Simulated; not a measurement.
Input file:

```yaml
crystal:
  periodic: [false, false, false]
  atoms:
    - {symbol: S, position_ang: [0.000000, 0.000000, 0.000000]}
    - {symbol: Li, position_ang: [0.000000, 0.000000, 8.239000]}
basis:
  gaussian: {orbitals: def2-mTZVP}
total_charge: 1
magnetization: {spin_polarized: false, initial_magnetization: 2}
correlation: {method: fic_mrcisd_q, electrons: outside_noble_gas, active_space: {window: {electrons: 4, orbitals: 4}, states: [{multiplicity: 3, irrep: E1u, weights: [1]}]}}
```

```sh
$ dft run in.yaml --threads 1 --pin off --events-out ev --progress --plain --max-ram 2393MiB
```

Question: How does this run end?

Answer: Stopped by an error. The input was made wrong on purpose (irrep not in the group), so the run isn't a sound calculation of what was asked.
```
392 factors; integrals over basis functions are off by at most 2.8e-8 eV
mean field evaluation 1: about -11012.8304 eV, gradient 1.3e1 eV
mean field evaluation 2: about -11012.8529 eV, gradient 1.2e1 eV
mean field evaluation 4: about -11013.2908 eV, gradient 4.0e-1 eV
mean field evaluation 8: about -11013.2938 eV, gradient 2.0e-1 eV
mean field evaluation 16: about -11013.2969 eV, gradient 2.6e-1 eV
mean field evaluation 32: about -11013.3191 eV, gradient 8.5e-6 eV
mean field evaluation 64: about -11013.2950 eV, gradient 6.6e-4 eV
mean field -11013.31912301 eV, -404.7320126749 hartree, gradient 2.0e-6 eV, S^2 2.000000; 7 other end points of the search recorded, 0 dependent functions left out
reference -11013.31912301 eV, -404.7320126749 hartree; 10, 8 occupied and 20, 22 virtual orbitals, 392 factors
Error: the irrep E1u is not accepted for these orbitals, which take A1, B1, B2, A2, or 1 to 4
```

Timing: the calculation behind this (2 atoms in its input) lasted 0.3 s of wall time on one thread of Arm Neoverse V1. The host was shared, so the time is rough. The program was a development build.
